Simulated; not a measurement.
The input, for the program:

```yaml
crystal:
  periodic: [false, false, false]
  atoms:
    - {symbol: F, position_ang: [0.080956, -0.234622, 2.135422]}
    - {symbol: C, position_ang: [-0.083918, 0.614495, 1.155913]}
    - {symbol: Ge, position_ang: [-0.007298, -0.040241, -0.749627]}
basis:
  gaussian: {orbitals: 6-31G}
magnetization: {spin_polarized: false, initial_magnetization: 3}
correlation: {method: sc_nevpt2, electrons: outside_noble_gas, active_space: {window: {electrons: 9, orbitals: 8}}}
```

```sh
$ dft run in.yaml --threads 1 --pin off --events-out ev --progress --plain --max-ram 2393MiB
```

Task: Roughly how long does this take on 1 thread of Arm Neoverse V1, shared host, and how much host memory?

Result: 18 s wall and 0.11 GiB.

```
452 factors; integrals over basis functions are off by at most 5.4e-4 eV
mean field evaluation 1: about -60194.0659 eV, gradient 1.5e1 eV
mean field evaluation 2: about -60194.1383 eV, gradient 1.6e1 eV
mean field evaluation 4: about -60195.4800 eV, gradient 3.0e0 eV
mean field evaluation 8: about -60195.7160 eV, gradient 1.2e0 eV
mean field evaluation 16: about -60195.7774 eV, gradient 1.2e-6 eV
mean field evaluation 32: about -60195.0843 eV, gradient 1.6e-1 eV
mean field evaluation 64: about -60193.4715 eV, gradient 4.2e0 eV
mean field evaluation 96: about -60195.0877 eV, gradient 1.6e-1 eV
mean field -60195.77735516 eV, -2212.1540156388 hartree, gradient 1.6e-6 eV, S^2 3.750000; 10 other end points of the search recorded, 0 dependent functions left out
reference -60195.77735516 eV, -2212.1540156388 hartree; 25, 22 occupied and 22, 25 virtual orbitals, 452 factors
state -60197.47900151 eV, -2212.2165499886 hartree
state -60197.47900151 eV, -2212.2165499886 hartree; corrected -60201.14062949 eV, -2212.3511123349 hartree
state -60197.08097167 eV, -2212.2019226617 hartree
state -60197.08097167 eV, -2212.2019226617 hartree; corrected -60201.43834577 eV, -2212.3620532064 hartree
state -60197.08097167 eV, -2212.2019226617 hartree; corrected -60201.43834577 eV, -2212.3620532064 hartree
state -60196.88097209 eV, -2212.1945728129 hartree
state -60196.88097209 eV, -2212.1945728129 hartree; corrected -60201.80320544 eV, -2212.3754615520 hartree
state -60196.88097209 eV, -2212.1945728129 hartree; corrected -60201.80320544 eV, -2212.3754615520 hartree
the orbitals are reached from a further start. From the first start the search ends at -60197.47899311 eV, -2212.2165496800 hartree
WARN: the results are in doubt because another end's mean lies 0.598 eV lower, and its corrected mean 0.663 eV higher
Total energy: -60201.80320544 eV, -2212.3754615520 hartree
In doubt: another end's mean lies 0.598 eV lower, and its corrected mean 0.663 eV higher
```

Natural occupations: 1.9977 1.9792 1.9430 1.0090 1.0002 0.9780 0.0577 0.0351.
